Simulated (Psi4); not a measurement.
# HS− (hydrosulfide): TPSSh/cc-pCVDZ (density fitting)

Aim: the energy change on altering one bond length of HS− (hydrosulfide) at TPSSh/cc-pCVDZ (density fitting), from 2 runs. 

The results are computed with Psi4 1.11.

7 further runs of the same task are left out: 7 set aside as unsound or not needed.

### 1 The molecule

The species is HS− (2 atoms), meant as a singlet with charge -1. As SMILES, `[SH-]`. The shape is that of a PBE0-D4/def2-TZVPD optimisation.

Bond lengths: S1–H2 1.346 Å.

### 2 Vibrational wavenumbers at TPSSh/cc-pCVDZ (density fitting)

Input file hs.in:

```
memory 1600 mb

molecule {
  -1 1
  S      0.574700    -0.187900     0.295500
  H     -0.574700     0.187900    -0.295500
}

set {
  basis cc-pCVDZ
  reference rks
  rotational_symmetry_number 1
}

frequency('tpssh')
```

On the command line:

```sh
$ psi4 hs.in hs.out -n 1
```

hs.out:

```text
[...]
  Running in c2v symmetry.
[...]
  Nuclear repulsion =    6.290522543643841
[...]
  Multiplicity = 1
[...]
  Nalpha       = 9
  Nbeta        = 9
[...]
    Number of basis functions: 32
[...]
   @DF-RKS iter   1:  -398.68393297415696   -1.62755e-01   2.99956e-02 ADIIS/DIIS
[...]
  Running in cs symmetry.
[...]
   @DF-RKS iter   9:  -398.81905012850433   -5.11591e-13   1.38682e-09 DIIS
[...]
    Orbital Energies [Eh]
    ---------------------
    Doubly Occupied:
       1Ap   -88.365509     2Ap    -7.512890     3Ap    -5.464824
       4Ap    -5.455424     1App   -5.455424     5Ap    -0.353482
       6Ap    -0.068713     7Ap     0.072567     2App    0.072567
[...]
  @DF-RKS Final Energy:  -398.81905012850433
   => Energetics <=
    Nuclear Repulsion Energy =              6.2905101035888258
    One-Electron Energy =                -568.9808319118975533
    Two-Electron Energy =                 187.6350814887676393
    DFT Exchange-Correlation Energy =     -23.7638098089632379
    Empirical Dispersion Energy =           0.0000000000000000
    VV10 Nonlocal Energy =                  0.0000000000000000
    Total Energy =                       -398.8190501285042728
[...]
 Multipole Moments:
 ------------------------------------------------------------------------------------
     Multipole            Electronic (a.u.)      Nuclear  (a.u.)        Total (a.u.)
 ------------------------------------------------------------------------------------
 L = 1.  Multiply by 2.5417464519 to convert [e a0] to [Debye]
 Dipole X            :          0.0000000            0.0000000            0.0000000
 Dipole Y            :         -0.0020527            0.0024306            0.0003779
 Dipole Z            :          1.0321409           -1.2221584           -0.1900175
 Magnitude           :                                                    0.1900179
[...]
  -Total Gradient:
     Atom            X                  Y                   Z
    ------   -----------------  -----------------  -----------------
       1        0.000000000000     0.000021454018    -0.010787609103
       2        0.000000000000    -0.000021365826     0.010743264366
[...]
  ==> Harmonic Vibrational Analysis <==
[...]
  Freq [cm^-1]                2711.7915
[...]
  IR activ [km/mol]            195.0210
[...]
  Total E_0, Enthalpy at 0 [K]                                                         -398.81287216 [Eh]
[...]
  Total H, Enthalpy at  298.15 [K]                                                     -398.80956749 [Eh]
[...]
  Total G, Gibbs energy at  298.15 [K]                                                 -398.83072004 [Eh]
[...]
```

Wall time 10 s (1 thread of INTEL XEON PLATINUM 8581C at 2.30GHz (Emerald Rapids), shared host); peak memory 0.38 GiB.

### 3 The distorted shape: a single-point energy at TPSSh/cc-pCVDZ (density fitting)

Input file hs.in:

```
memory 1600 mb

molecule {
  -1 1
  S      1.05547629    -0.40324677     0.52604873
  H     -1.19852667     0.32217563    -0.54148023
  units bohr
}

set basis cc-pCVDZ
set reference rks

e, wfn = energy('tpssh', return_wfn=True)
```

On the command line:

```sh
$ psi4 hs.in hs.out -n 1
```

hs.out:

```text
[...]
  Running in c2v symmetry.
[...]
  Nuclear repulsion =    6.160052579781763
[...]
  Multiplicity = 1
[...]
  Nalpha       = 9
  Nbeta        = 9
[...]
    Number of basis functions: 32
[...]
   @DF-RKS iter   1:  -398.68372483393932   -1.73352e-01   2.99887e-02 DIIS/ADIIS
[...]
   @DF-RKS iter   7:  -398.81925353658090   -4.39655e-09   5.11925e-07 DIIS
[...]
    Orbital Energies [Eh]
    ---------------------
    Doubly Occupied:
       1A1   -88.368175     2A1    -7.514978     3A1    -5.467090
       1B2    -5.457494     1B1    -5.457494     4A1    -0.350301
       5A1    -0.068290     2B1     0.072034     2B2     0.072034
[...]
  @DF-RKS Final Energy:  -398.81925353658090
   => Energetics <=
    Nuclear Repulsion Energy =              6.1600525797817633
    One-Electron Energy =                -568.7083677929264240
    Two-Electron Energy =                 187.4849858501760309
    DFT Exchange-Correlation Energy =     -23.7559241736123035
    Empirical Dispersion Energy =           0.0000000000000000
    VV10 Nonlocal Energy =                  0.0000000000000000
    Total Energy =                       -398.8192535365809022
[...]
 Multipole Moments:
 ------------------------------------------------------------------------------------
     Multipole            Electronic (a.u.)      Nuclear  (a.u.)        Total (a.u.)
 ------------------------------------------------------------------------------------
 L = 1.  Multiply by 2.5417464519 to convert [e a0] to [Debye]
 Dipole X            :          0.0000000            0.0000000            0.0000000
 Dipole Y            :          0.0000000            0.0000000            0.0000000
 Dipole Z            :          1.0823255           -1.2480437           -0.1657182
 Magnitude           :                                                    0.1657182
[...]
```

Wall time 2 s (1 thread of INTEL XEON PLATINUM 8581C at 2.30GHz (Emerald Rapids), shared host); peak memory 0.34 GiB.

### 4 What came out

At TPSSh/cc-pCVDZ (density fitting):

```
                                                              quantity             value
                                             first shape: total energy     -398.81905 Eh
                                      first shape: harmonic wavenumber         2712 cm⁻¹
                                        first shape: zero-point energy       16.2 kJ/mol
first shape: ideal-gas entropy at 298.15 K (symmetry number 1 as used)  44.5 cal/(mol K)
                                         distorted shape: total energy     -398.81925 Eh
                                          distorted shape: HOMO energy           1.96 eV
                                          distorted shape: LUMO energy           7.74 eV
distorted shape: HOMO–LUMO gap (to an unbound level, set by the basis)           5.78 eV
     energy change with the S1–H2 bond stretched from 1.346 to 1.374 Å         -0.006 eV
```

In words: With the S1–H2 bond stretched from 1.346 to 1.374 Å the energy falls by 0.01 eV (0.1 kcal/mol). The first shape isn't relaxed at this level, so the change isn't measured from a minimum. The one mode (first shape) is real. The vibrations (first shape) are taken at a shape not relaxed at this level, so they aren't the harmonic values of a minimum. The HOMO (distorted shape) lies at positive energy, 1.96 eV; only total energies tell whether the electron is bound.
